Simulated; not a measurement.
Job for the program: R-RI-MP2/aug-cc-pVQZ on CH4 (SMILES C) with ghost functions. Files ending in .json are basis or fitting sets from the Basis Set Exchange.

Input:
```yaml
crystal:
  periodic: [false, false, false]
  atoms:
    - {symbol: C, position_ang: [-0.04219747, 0.11208632, 3.73483223]}
    - {symbol: H, position_ang: [-0.25845007, 1.07550144, 3.27557797]}
    - {symbol: H, position_ang: [-0.79345242, -0.61283640, 3.42489434]}
    - {symbol: H, position_ang: [0.94191785, -0.22788105, 3.41568132]}
    - {symbol: H, position_ang: [-0.05874365, 0.21301600, 4.81919287]}
basis:
  gaussian:
    orbitals: aug-cc-pVQZ
    fitting: {mean_field: def2-universal-JKFIT, correlation: aug-cc-pVQZ-RIFIT.json}
    ghost_atoms:
      - {symbol: C, position_ang: [0.04221449, -0.11211833, 0.06518686]}
      - {symbol: H, position_ang: [-0.06439398, -1.09325900, 0.52546081]}
      - {symbol: H, position_ang: [0.07891513, -0.21940730, -1.01807791]}
      - {symbol: H, position_ang: [-0.80741849, 0.51078816, 0.34105329]}
      - {symbol: H, position_ang: [0.96164519, 0.35402960, 0.41628357]}
magnetization: {spin_polarized: false}
correlation: {method: mp2, electrons: outside_noble_gas}
scf: {lower_state_search: off}
```

Output:

```
WARN dft: RAYON_NUM_THREADS=1 ignored (pool sized by the plan → 1); use --threads N
Functional definition: HF
these checks for a lower state are left out or cut short: stability, starts, cluster_reference, orbital_swaps, neighbouring_geometries, increment
integrals: 0.73 GiB planned
294 factors; integrals over basis functions are off by at most 3.9e0 eV
mean field: 1.20 GiB planned
mean field evaluation 1: about -1092.8820 eV, gradient 2.5e1 eV
mean field evaluation 2: about -1094.1205 eV, gradient 9.4e0 eV
mean field evaluation 4: about -1094.3387 eV, gradient 2.0e-1 eV
mean field evaluation 8: about -1094.3390 eV, gradient 1.9e-6 eV
mean field -1094.33895457 eV, -40.2162148107 hartree, gradient 1.9e-6 eV, S^2 0.000000; 0 other end points of the search recorded, 0 dependent functions left out
1 core orbitals not correlated
976 factors; their error is unknown
reference -1094.33895457 eV, -40.2162148107 hartree; 4, 4 occupied and 523, 523 virtual orbitals, 976 factors
second order -5.74520231 eV of doubles, -0.00000000 eV of singles
Total energy: -1100.08415687 eV, -40.4273471013 hartree
Checks for a lower state left out: stability, starts, cluster_reference, orbital_swaps, neighbouring_geometries, increment
```

The run converged.

Cost: roughly 4 core-seconds.
